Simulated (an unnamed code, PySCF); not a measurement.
Gas-phase reaction in SMILES: [CH]1CS1 -> [CH-]1CS1 (an electron is taken up)
Geometries: B3LYP-D3(BJ)/def2-TZVP minima from the unnamed code.
Geometry of the first species:
```
C
H 1 1.0842
H 1 1.0866 2 114.91
C 1 1.4523 2 119.01 3 -154.95
H 4 1.0800 1 131.27 2 133.83
S 4 1.7250 5 127.44 1 -97.29
```
Charge 0, spin multiplicity 2.

Property: adiabatic electron affinity (electronic energy difference), positive where the reaction releases energy, in eV. Cores are frozen in the correlated levels unless marked. UHF or UKS for open shells. Spin-orbit coupling is left out. No relativistic terms. Anions need diffuse functions: aug- sets have them; def2-D sets add few; the other sets have none. CBS(X,Y): correlation extrapolated as X^-3; Hartree-Fock from the larger set. [CCSD(T)-MP2]/basis is that difference in the basis named.

| level | program | adiabatic electron affinity (eV) |
|---|---|---|
| BLYP/def2-TZVPD | unnamed code | 0.70 |
| BP86/def2-TZVPD | PySCF | 0.85 |
| M06-L/def2-TZVPD | PySCF | ? |
| r2SCAN-D3(BJ)/def2-TZVPD | unnamed code + dftd3 | ? |
| PBE0-D4/def2-TZVP | unnamed code + dftd4 | ? |
| PW6B95/def2-TZVPD | PySCF | ? |
| MN15-D3(BJ)/def2-TZVPD | PySCF + dftd3 | 0.81 |
| wB97X-V/def2-TZVPD | unnamed code | 0.73 |
| RPA@PBE/cc-pV(Q+d)Z | unnamed code | 1.07 |
| RI-MP2/CBS(aug-cc-pV(T+d)Z,aug-cc-pV(Q+d)Z)+[CCSD(T)-MP2]/aug-cc-pV(D+d)Z | unnamed code | 0.95 |

Q: Some entries are withheld; supply them.

A: 
- M06-L/def2-TZVPD, adiabatic electron affinity (eV): 0.58
- r2SCAN-D3(BJ)/def2-TZVPD, adiabatic electron affinity (eV): 0.60
- PBE0-D4/def2-TZVP, adiabatic electron affinity (eV): 0.53
- PW6B95/def2-TZVPD, adiabatic electron affinity (eV): 0.71
